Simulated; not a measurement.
C4H6, SMILES `C1=CCC1` (charge 0, multiplicity 1).

Cartesian coordinates (Å):
```xyz
10

C      0.4667    -1.0424     0.0005
C      1.1354     0.1120     0.0523
C     -0.1121     0.9718     0.0138
C     -0.8981    -0.3852    -0.0470
H      0.7716    -2.0811    -0.0061
H      2.1873     0.3627     0.1035
H     -0.2262     1.6071    -0.8673
H     -0.3044     1.5730     0.9052
H     -1.5492    -0.5760     0.8089
H     -1.4710    -0.5419    -0.9636
```
Charge 0, multiplicity 1.

Frozen-core energies in 6-31g from the program at a geometry from B3LYP-D3(BJ)/def2-TZVP; the HF reference has <S^2> = 0.00 and the T1 diagnostic is 0.008.

```json
[
 {"level": "HF", "energy (Ha)": "-154.83235"},
 {"level": "MP2", "energy (Ha)": "-155.18658"},
 {"level": "CCSD", "energy (Ha)": "-155.22912"},
 {"level": "CCSD(T)", "energy (Ha)": "-155.24054"}
]
```

Estimate the energy of CCSDT(Q), and give each level's difference from CCSDT(Q).


```tsv
level	energy (Ha)	difference from CCSDT(Q) (mHa)
MP2	-155.18658	55.39
CCSD	-155.22912	12.85
CCSD(T)	-155.24054	1.43
CCSDT(Q)	-155.24197	0.00
```
